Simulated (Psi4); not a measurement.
# CAM-B3LYP/6-31G(d) (spherical functions) run of C3H7F (1-fluoropropane), part 2 of 2

Psi4 1.11.

**3. The triplet: energy and gradient at UCAM-B3LYP/6-31G(d) (spherical functions)**

Contents of input.dat:

```
memory 2200 MB

molecule mol {
  0 3
  C     -0.289630     1.245420    -0.153930
  C      0.471690    -0.044890    -0.403110
  C      0.008430    -1.183980     0.468130
  F     -1.317730    -1.489300     0.199580
  H     -1.357130     1.107780    -0.334920
  H      0.062640     2.044560    -0.809030
  H     -0.166470     1.581680     0.879430
  H      0.378320    -0.346810    -1.451230
  H      1.541500     0.099250    -0.213770
  H      0.073180    -0.923890     1.530510
  H      0.595200    -2.089830     0.288350
  units angstrom
  symmetry c1
  no_reorient
  no_com
}

set globals {
  basis                6-31G*
  reference            uks
  puream               true
  e_convergence        1e-09
  d_convergence        1e-08
  scf_type             pk
  dft_radial_points    99
  dft_spherical_points 590
  maxiter              100
}

e, wfn = gradient('cam-b3lyp', return_wfn=True)
oeprop(wfn, 'DIPOLE', 'WIBERG_LOWDIN_INDICES', 'MAYER_INDICES', title='CAM-B3LYP')
print_variables()
```

The run is started by

```
$ psi4 input.dat output.dat -n 1
```

output.dat:

```text
Psi4 1.11 release

gradient() will perform analytic gradient computation.

   => Loading Basis Set <=

    Name: 6-31G*
    Role: ORBITAL
    Keyword: BASIS

         ---------------------------------------------------------
                                   SCF
                              UKS Reference
                        1 Threads,   2098 MiB Core
         ---------------------------------------------------------

  ==> Geometry <==

    Molecular point group: c1
    Full point group: C1

    Geometry (in Angstrom), charge = 0, multiplicity = 3:

       Center              X                  Y                   Z               Mass
    ------------   -----------------  -----------------  -----------------  -----------------
         C           -0.289630000000     1.245420000000    -0.153930000000    12.000000000000
         C            0.471690000000    -0.044890000000    -0.403110000000    12.000000000000
         C            0.008430000000    -1.183980000000     0.468130000000    12.000000000000
[... 7 lines of this table left out ...]
         H            0.595200000000    -2.089830000000     0.288350000000     1.007825032230

  Running in c1 symmetry.

  Rotational constants: A =      0.46789  B =      0.14460  C =      0.12414 [cm^-1]
  Rotational constants: A =  14027.12537  B =   4334.91595  C =   3721.62713 [MHz]
  Nuclear repulsion =  130.744369235261189

  Charge       = 0
  Multiplicity = 3
  Electrons    = 34
  Nalpha       = 18
  Nbeta        = 16

  ==> Algorithm <==

  SCF Algorithm Type is PK.
  DIIS enabled.
  MOM disabled.
  Fractional occupation disabled.
  Guess Type is SAD.
  Energy threshold   = 1.00e-09
  Density threshold  = 1.00e-08
  Integral threshold = 1.00e-12

  ==> Primary Basis <==

  Basis Set: 6-31G*
    Blend: 6-31G*
    Number of shells: 38
    Number of basis functions: 70
    Number of Cartesian functions: 74
    Spherical Harmonics?: true
    Max angular momentum: 2

  ==> DFT Potential <==

   => LibXC <=

    Version 7.1.2

   => Composite Functional: CAM-B3LYP <=

    CAM-B3LYP Hyb-GGA Exchange-Correlation Functional

    Deriv               =              1
    GGA                 =           TRUE
    Meta                =          FALSE

    Exchange Hybrid     =           TRUE
    MP2 Hybrid          =          FALSE

   => Exchange Functionals <=

    0.3500         Becke 88 [omega = 0.3300]
    0.4600   Short-range recipe for B88 functional - erf [omega = 0.3300]

   => Exact (HF) Exchange <=

    0.4600            HF,LR [omega = 0.3300]
    0.1900               HF

   => Correlation Functionals <=

    0.1900   Vosko, Wilk & Nusair (VWN5)
    0.8100   Lee, Yang & Parr

   => LibXC Density Thresholds  <==

    XC_HYB_GGA_XC_CAM_B3LYP:  1.00E-14

   => Molecular Quadrature <=

    Radial Scheme          =       TREUTLER
    Pruning Scheme         =           NONE
    Nuclear Scheme         =       TREUTLER

    Blocking Scheme        =         OCTREE
    BS radius alpha        =              1
    Pruning alpha          =              1
    Radial Points          =             99
    Spherical Points       =            590
    Total Points           =         601909
    Total Blocks           =           4281
    Max Points             =            256
    Max Functions          =             70
    Weights Tolerance      =       1.00E-15

  ==> Integral Setup <==

  Using in-core PK algorithm.
   Calculation information:
      Number of atoms:                  11
      Number of AO shells:              38
      Number of primitives:             88
      Number of atomic orbitals:        74
      Number of basis functions:        70

      Integral cutoff                 1.00e-12
      Number of threads:                 1

  Performing in-core PK
  Using 9266565 doubles for integral storage.
  We computed 266384 shell quartets total.
  Whereas there are 274911 unique shell quartets.

  Computing range-separated integrals for PK
  We computed 266384 wK shell quartets total.
  Whereas there are 274911 wK unique shell quartets.

  ==> DiskJK: Disk-Based J/K Matrices <==

    J tasked:                  Yes
    K tasked:                  Yes
    wK tasked:                 Yes
    Omega:               3.300E-01
    Memory [MiB]:              484
    Schwarz Cutoff:          1E-12

  Cached 100.0% of DFT collocation blocks in 1.063 [GiB].

  Minimum eigenvalue in the overlap matrix is 6.2148546767E-03.
  Reciprocal condition number of the overlap matrix is 1.1939201186E-03.
    Using symmetric orthogonalization.

  ==> Pre-Iterations <==

  SCF Guess: Superposition of Atomic Densities via on-the-fly atomic UHF (no occupation information).

   -------------------------
    Irrep   Nso     Nmo
   -------------------------
     A         70      70
   -------------------------
    Total      70      70
   -------------------------

  ==> Iterations <==

                        Total Energy        Delta E     RMS |[F,P]|

[... 1 line left out ...]
   @UKS iter   1:  -217.70523748149031   -1.00481e-01   8.28754e-03 DIIS/ADIIS
[... 1 line left out ...]
   @UKS iter   3:  -217.88929955797272   -1.44585e-01   1.21453e-03 DIIS/ADIIS
[... 1 line left out ...]
   @UKS iter   5:  -217.89315322111261   -1.14759e-03   3.13389e-04 DIIS/ADIIS
[... 1 line left out ...]
   @UKS iter   7:  -217.89381246321614   -2.30174e-04   8.08269e-05 DIIS
[... 1 line left out ...]
   @UKS iter   9:  -217.89397758327837   -3.08529e-05   2.21155e-05 DIIS
[... 1 line left out ...]
   @UKS iter  11:  -217.89402712516849   -2.61522e-05   1.43020e-05 DIIS
[... 1 line left out ...]
   @UKS iter  13:  -217.89405693673018   -8.45037e-06   4.20548e-06 DIIS
[... 1 line left out ...]
   @UKS iter  15:  -217.89405845977444   -2.61087e-07   2.21803e-06 DIIS
[... 1 line left out ...]
   @UKS iter  17:  -217.89405907509385   -2.34168e-07   1.80934e-06 DIIS
[... 1 line left out ...]
   @UKS iter  19:  -217.89405927391553   -7.12133e-08   1.80627e-06 DIIS
[... 1 line left out ...]
   @UKS iter  21:  -217.89405856852804    6.38353e-07   1.79375e-06 DIIS
[... 1 line left out ...]
   @UKS iter  23:  -217.89405518160069    2.35923e-06   1.63603e-06 DIIS
[... 1 line left out ...]
   @UKS iter  25:  -217.89405011017993    3.61314e-06   3.39034e-06 DIIS
[... 1 line left out ...]
   @UKS iter  27:  -217.89405000066165    9.09245e-08   2.42600e-06 DIIS
[... 1 line left out ...]
   @UKS iter  29:  -217.89404966676344    4.66106e-08   3.78269e-07 DIIS
[... 1 line left out ...]
   @UKS iter  31:  -217.89404960930403   -3.84728e-09   5.12170e-07 DIIS
[... 1 line left out ...]
   @UKS iter  33:  -217.89404960614303    2.36952e-10   1.49692e-07 DIIS
[... 1 line left out ...]
   @UKS iter  35:  -217.89404960496194    2.07734e-10   1.91380e-08 DIIS
[... 1 line left out ...]
   @UKS iter  37:  -217.89404960498382    2.13163e-11   9.35726e-09 DIIS
[... 9 lines left out ...]
   @Spin Contamination Metric:   4.822334541E-03
[... 1 line left out ...]
   @S^2 Observed:                2.004822335E+00
[... 1 line left out ...]
   @S   Observed:                1.000000000E+00
[... 46 lines left out ...]
  @UKS Final Energy:  -217.89404960498382
[... 4 lines left out ...]
    One-Electron Energy =                -556.0481644189754888
[... 1 line left out ...]
    DFT Exchange-Correlation Energy =     -21.2406954626791524
[... 1 line left out ...]
    VV10 Nonlocal Energy =                  0.0000000000000000
[... 24 lines left out ...]
 Dipole X            :         18.3538143          -18.1213208            0.2324935
[... 1 line left out ...]
 Dipole Z            :         -2.1015551            2.1771535            0.0755984
[... 122 lines left out ...]
 Dipole X            :         18.3538143          -18.1213208            0.2324935
[... 1 line left out ...]
 Dipole Z            :         -2.1015551            2.1771535            0.0755984
[... 105 lines left out ...]
  Atomic Valences:

 #  #
 Irrep: 1
      1:    3.853070176492775
      2:    3.877541045727470
      3:    3.410068970401783
      4:    0.932099490738267
      5:    0.953161197781362
      6:    0.942509232503016
      7:    0.945044551875126
      8:    0.932190467399693
      9:    0.925785754076387
     10:    0.937535015853454
     11:    0.935122904947315

  Wiberg Bond Indices using Orthogonal Lowdin Orbitals:

  Total Bond Index:
  Irrep: 1 Size: 11 x 11

                 1                   2                   3                   4                   5

    1     0.00000000000000     1.08417319948543     0.07905734884093     0.03641668271940     0.93933582134033
    2     1.08417319948543     0.00000000000000     1.16999596830000     0.09357225567107     0.02134361073368
    3     0.07905734884093     1.16999596830000     0.00000000000000     1.20117188070679     0.00880276227968
[... 7 lines of this table left out ...]
   11     0.00678521003932     0.02950560248615     0.75944755298102     0.11369264434496     0.00205080791199

                 6                   7                   8                   9                  10

    1     0.92837076926132     0.94632411977280     0.02215493786192     0.02321493046382     0.01195009238287
    2     0.02374097858772     0.02100484474130     0.89308512617617     0.88453197971191     0.02664838089071
    3     0.02384187560117     0.00717787991618     0.03312926849960     0.04673031465878     0.75672068909033
[... 7 lines of this table left out ...]
   11     0.00159473343210     0.00099427269924     0.00581979684269     0.00843576735499     0.06315713166081

                11

    1     0.00678521003932
    2     0.02950560248615
    3     0.75944755298102
    4     0.11369264434496
    5     0.00205080791199
    6     0.00159473343210
    7     0.00099427269924
    8     0.00581979684269
    9     0.00843576735499
   10     0.06315713166081
   11     0.00000000000000

  Alpha Contribution:
  Irrep: 1 Size: 11 x 11

                 1                   2                   3                   4                   5

    1     0.00000000000000     0.55994709772643     0.04636958742850     0.00911073450561     0.46766624379195
    2     0.55994709772643     0.00000000000000     0.59789335694516     0.03498057033788     0.01073666698671
    3     0.04636958742850     0.59789335694516     0.00000000000000     0.39179838790009     0.00694270362382
[... 7 lines of this table left out ...]
   11     0.00555746002693     0.01428936967137     0.46410038218892     0.03802486603118     0.00148638172782

                 6                   7                   8                   9                  10

    1     0.45669517858724     0.47260026409921     0.01007434738488     0.01284732815025     0.00653232439833
    2     0.01159988366544     0.01046670422926     0.46217472052958     0.43332884887915     0.01271375851690
    3     0.01820965973129     0.00516583156246     0.01431755633093     0.02975648278418     0.46267487074545
[... 7 lines of this table left out ...]
   11     0.00157702415738     0.00050263139768     0.00251306327378     0.00784796950139     0.02275277209170

                11

    1     0.00555746002693
    2     0.01428936967137
    3     0.46410038218892
    4     0.03802486603118
    5     0.00148638172782
    6     0.00157702415738
    7     0.00050263139768
    8     0.00251306327378
    9     0.00784796950139
   10     0.02275277209170
   11     0.00000000000000

  Beta Contribution:
  Irrep: 1 Size: 11 x 11

                 1                   2                   3                   4                   5

    1     0.00000000000000     0.52422610175899     0.03268776141243     0.02730594821378     0.47166957754837
    2     0.52422610175899     0.00000000000000     0.57210261135484     0.05859168533319     0.01060694374697
    3     0.03268776141243     0.57210261135484     0.00000000000000     0.80937349280670     0.00186005865586
[... 7 lines of this table left out ...]
   11     0.00122775001239     0.01521623281478     0.29534717079209     0.07566777831378     0.00056442618417

                 6                   7                   8                   9                  10

    1     0.47167559067409     0.47372385567359     0.01208059047704     0.01036760231357     0.00541776798454
    2     0.01214109492228     0.01053814051204     0.43091040564660     0.45120313083276     0.01393462237381
    3     0.00563221586989     0.00201204835373     0.01881171216867     0.01697383187460     0.29404581834489
[... 7 lines of this table left out ...]
   11     0.00001770927472     0.00049164130155     0.00330673356891     0.00058779785360     0.04040435956911

                11

    1     0.00122775001239
    2     0.01521623281478
    3     0.29534717079209
    4     0.07566777831378
    5     0.00056442618417
    6     0.00001770927472
    7     0.00049164130155
    8     0.00330673356891
    9     0.00058779785360
   10     0.04040435956911
   11     0.00000000000000

  Atomic Valences:

 #  #
 Irrep: 1
      1:    4.077783112168127
      2:    4.247601946784147
      3:    4.086075540874487
      4:    1.600663015835315
      5:    1.012817005249885
      6:    1.008344029848779
      7:    1.009681800700383
      8:    1.001912204915595
      9:    1.007752403438235
     10:    0.987652594413391
     11:    0.991483519753262

  Variable Map:
  ----------------------------------------------------------------------------
  "CURRENT ENERGY"              =>    -217.894049604984
  "CURRENT REFERENCE ENERGY"    =>    -217.894049604984
  "DD SOLVATION ENERGY"         =>       0.000000000000
  "DFT FUNCTIONAL TOTAL ENERGY" =>    -217.894049604984
  "DFT TOTAL ENERGY"            =>    -217.894049604984
  "DFT VV10 ENERGY"             =>       0.000000000000
  "DFT XC ENERGY"               =>     -21.240695462679
  "GRID ELECTRONS ALPHA"        =>      18.000000697925
  "GRID ELECTRONS BETA"         =>      16.000000016516
  "GRID ELECTRONS TOTAL"        =>      34.000000714441
  "NUCLEAR REPULSION ENERGY"    =>     130.744369235261
  "ONE-ELECTRON ENERGY"         =>    -556.048164418975
  "PCM POLARIZATION ENERGY"     =>       0.000000000000
  "PE ENERGY"                   =>       0.000000000000
  "SCF ITERATION ENERGY"        =>    -217.894049604984
  "SCF ITERATIONS"              =>      37.000000000000
  "SCF TOTAL ENERGY"            =>    -217.894049604984
  "TWO-ELECTRON ENERGY"         =>     228.650441041410
  "XC GRID RADIAL POINTS"       =>      99.000000000000
  "XC GRID SPHERICAL POINTS"    =>     590.000000000000
  "XC GRID TOTAL POINTS"        =>  601909.000000000000

  Array Variable Map:
  ----------------------------------------------------------------------------
  "CAM-B3LYP DIPOLE"            =>       0.232493464489 ... 0.075598361190 1 by 3
  "CURRENT DIPOLE"              =>       0.232493464489 ... 0.075598361190 1 by 3
  "CURRENT GRADIENT"            =>       0.004406693318 ... -0.002727747136 11 by 3
  "DFT TOTAL GRADIENT"          =>       0.004406693318 ... -0.002727747136 11 by 3
  "SCF DIPOLE"                  =>       0.232493464489 ... 0.075598361190 1 by 3
  "SCF TOTAL ENERGIES"          =>    -217.604756155100 ... -217.894049604984 1 by 38
  "SCF TOTAL GRADIENT"          =>       0.004406693318 ... -0.002727747136 11 by 3

    Psi4 run time: 0:01:02.08
```

Run time: 64 s. Hardware: 1 thread of Intel Xeon 6975P-C (Granite Rapids), shared host; peak memory 1.4 GiB.

**4. What came out**

The summary covers parts 1 to 2.

At CAM-B3LYP/6-31G* (spherical functions):

| quantity | value |
| --- | --- |
| singlet: total energy | -218.26579 Eh |
| singlet: dipole moment | 1.68 D |
| singlet: HOMO energy | -10.37 eV |
| singlet: LUMO energy | 3.96 eV |
| singlet: HOMO–LUMO gap | 14.34 eV |
| triplet: total energy | -217.89405 Eh |
| triplet: dipole moment | 0.62 D |
| triplet: HOMO energy (highest over α and β) | -0.71 eV |
| triplet: ⟨S²⟩ | 2.005 |
| triplet: largest force on an atom | 9.478 eV/Å |
| vertical energy of the triplet above the singlet | 10.115 eV |

**Reading.** At this shape the triplet lies 10.12 eV (976 kJ/mol) above the singlet.
